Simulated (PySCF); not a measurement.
Species: C₄H₆NO (doublet state).
Structure used (GFN2-xTB), in Å, numbered top down from 1:
```
atom  x, y, z in Å
C1    -0.7009    1.1548   -0.0219
C2    -0.0724   -0.2254   -0.1060
C3     1.3847   -0.2872   -0.1317
N4     2.1819    0.5328    0.3396
C5    -0.7687   -1.3895    0.4819
O6    -0.7544   -1.1729   -0.8917
H7    -1.7848    1.0692   -0.0236
H8    -0.3672    1.6470    0.8880
H9    -0.3914    1.7509   -0.8773
H10    3.1803    0.3826    0.2611
H11   -1.7150   -1.2261    0.9856
H12   -0.1909   -2.2369    0.8348
```

The hyperfine couplings belong to this conformer and change with its torsions.

As a line formula: `[H]/N=[C]/[C@]1(C)CO1` [radical].

The calculation used UKS B3LYP, pcH-1 on C H N O, non-relativistic, mean-field spin-orbit, GIAO in PySCF 2.14.0. The structure is a single GFN2-xTB conformer in the gas phase; no vibrational or solvent corrections. A GFN2-xTB geometry isn't a minimum of the functional, and hyperfine couplings can be far from their values at a DFT geometry. Stability of the SCF solution: not tested.

(1) The isotropic 13C couplings are +234.6, +63.7, +12.4 MHz. Assign them to C1; C2; C3.

## Answers

(1) 
```json
{"site": "C1", "a_iso (MHz)": "+12.4", "ρ(0) (bohr⁻³)": "+0.0110", "position": "2 bonds from C3", "distance from C3 (Å)": "2.54", "spin population": "+0.04", "largest |T| (MHz)": "6.8"}
{"site": "C2", "a_iso (MHz)": "+63.7", "ρ(0) (bohr⁻³)": "+0.0567", "position": "1 bond from C3", "distance from C3 (Å)": "1.46", "spin population": "+0.01", "largest |T| (MHz)": "20.3"}
{"site": "C3", "a_iso (MHz)": "+234.6", "ρ(0) (bohr⁻³)": "+0.2087", "position": "largest spin population", "distance from C3 (Å)": "0.00", "spin population": "+0.72", "largest |T| (MHz)": "115.7"}
```

ρ(0) is the spin density at the nucleus and T the dipolar tensor; entries for several nuclei are means. Largest spin populations (Mulliken): C3 (+0.72) and N4 (+0.17).

Class means assume fast exchange of nuclei equivalent by connectivity; if that motion is slow, each nucleus keeps its own coupling. The three 1H nuclei of mean +1.9 MHz run from -3.0 to 10.4 MHz in the frozen geometry.

Hardware: Arm Neoverse V2, one thread, shared host with 96 logical CPUs at a one-minute load of 60. Cost: 29 s (grids of density and orbitals included), 0.75 GiB resident at most.
